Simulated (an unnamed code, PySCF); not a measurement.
Gas-phase reaction (SMILES): CCN [ethanamine] + C (CH4) -> CC (C2H6) + CN (CH5N); bond separation energy.

Each molecule is optimised on its own at B3LYP-D3(BJ)/def2-TZVP (unnamed code), one conformer each, not searched for the lowest. Correlated levels leave the core frozen unless marked. No spin-orbit coupling. Non-relativistic. CBS(X,Y): correlation extrapolated as X^-3; Hartree-Fock from the larger set. The bracket is a focal-point correction in the basis named. Thermal terms are rigid-rotor harmonic-oscillator values from B3LYP-D3(BJ) frequencies (PySCF) at 298.15 K and 1 atm. 1 Eh = 627.5095 kcal/mol.

```
species    E, RI-MP2/CBS(cc-pVTZ,cc-pVQZ)+[CCSD(T)-MP2]/cc-pVTZ (unnamed code) (Eh)  E, r2SCAN-D4/def2-TZVPD (unnamed code + dftd4) (Eh)  H - E (Eh)  G - E (Eh)
---------  ------------------------------------------------------------------  ---------------------------------------------  ----------  ----------
CCN                                                                -135.01338                                     -135.14002     0.09774     0.06690
C (CH4)                                                             -40.46125                                      -40.49957     0.04840     0.02728
CC (C2H6)                                                           -79.71807                                      -79.79874     0.07887     0.05302
CN (CH5N)                                                           -95.75026                                      -95.83428     0.06816     0.04085
```

**Question.** Work out ΔE and ΔH, ΔG, ΔS and the equilibrium constant at 298.15 K at the first level, then ΔH at the second.

**Answer.** 
1. ΔE = [(-79.71807) + (-95.75026)] - [(-135.01338) + (-40.46125)] = 0.00630 Eh = 4.0 kcal/mol at RI-MP2/CBS(cc-pVTZ,cc-pVQZ)+[CCSD(T)-MP2]/cc-pVTZ.
2. The terms H - E add up to 0.00089 Eh, so ΔH = (0.00630 + (0.00089))×627.5095 = 4.5 kcal/mol.
3. The terms G - E add up to -0.00031 Eh, so ΔG = 3.8 kcal/mol, and ΔS = (0.00089 - (-0.00031))×627509.5/298.15 = 2.5 cal/(mol K).
4. log10 K = -ΔG/(RT ln 10) = -2.8, with RT ln 10 = 1.3642 kcal/mol.
5. At r2SCAN-D4/def2-TZVPD the same steps give ΔE = 4.1 and ΔH = 4.7 kcal/mol, a shift of +0.2 from the first level.
6. Tabulated enthalpies of formation (CCN -11.3 kcal/mol, G2/97 table; C (CH4) -17.8 kcal/mol, ATcT 1.112; CC (C2H6) -20.0 kcal/mol, ATcT 1.112; CN (CH5N) -5.0 kcal/mol, ATcT 1.112) give ΔH = 4.1, so the errors are +0.4 and +0.6 kcal/mol; the tables hold anharmonic motion, scalar relativity, and any other conformers, which both levels lack, and core correlation, which the frozen-core level lacks. G2/97 and CRC values are older and not checked against later work.
